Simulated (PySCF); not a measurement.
Gas-phase reaction: 3 Al(CH3)2OH + 2 C4H2 = 3 Al + 3 CH3CO (acetyl) + 2 C4H8 (trans-2-butene)

Energies from PySCF, thermal terms from the rigid-rotor harmonic-oscillator model, ideal gas at 1 bar. † marks an energy on the PBE0/def2-TZVP geometry and frequencies. CCSD(T) freezes the core. Open shells (unrestricted): Al (multiplicity 2, electronic degeneracy 6), CH3CO (acetyl) (multiplicity 2); the rest are closed-shell singlets. Spin-orbit splitting is ignored; it lowers the true energy and changes the entropy of Al. Methyl groups turn as free rotors in Al(CH3)2OH. Al(CH3)2OH: computed as isolated molecules; such fragments, hydroxides, amides, oligomers or adducts are transient or little studied in the gas. CCSD(T) isn't extrapolated to the basis-set limit. The harmonic model lacks anharmonicity and excited electronic states, which grow with temperature; levels with a mode under 35 cm⁻¹ are left out. Internal rotation in CH3CO (acetyl), C4H8 (trans-2-butene) is treated as a harmonic vibration of one conformer, which makes the entropy rough.

ΔH° and ΔS° at 298 K: BLYP/def2-TZVP† 1034 kJ, 354 J/K; CCSD(T)/def2-SVP† 923 kJ, 354 J/K; M06-2X/def2-TZVP† 1169 kJ, 354 J/K.

Problem. With the heat capacities included, give log10 K (1 bar) at 800, 1000, 1200, 1600, 2000 K from BLYP/def2-TZVP†, CCSD(T)/def2-SVP†, M06-2X/def2-TZVP†.

Solution. 
| T (K) | BLYP/def2-TZVP† | CCSD(T)/def2-SVP† | M06-2X/def2-TZVP† |
|---|---|---|---|
| 800 | -50.2 | -43.0 | -59.0 |
| 1000 | -37.1 | -31.3 | -44.1 |
| 1200 | -28.4 | -23.6 | -34.3 |
| 1600 | -17.6 | -13.9 | -21.9 |
| 2000 | -11.0 | -8.2 | -14.6 |
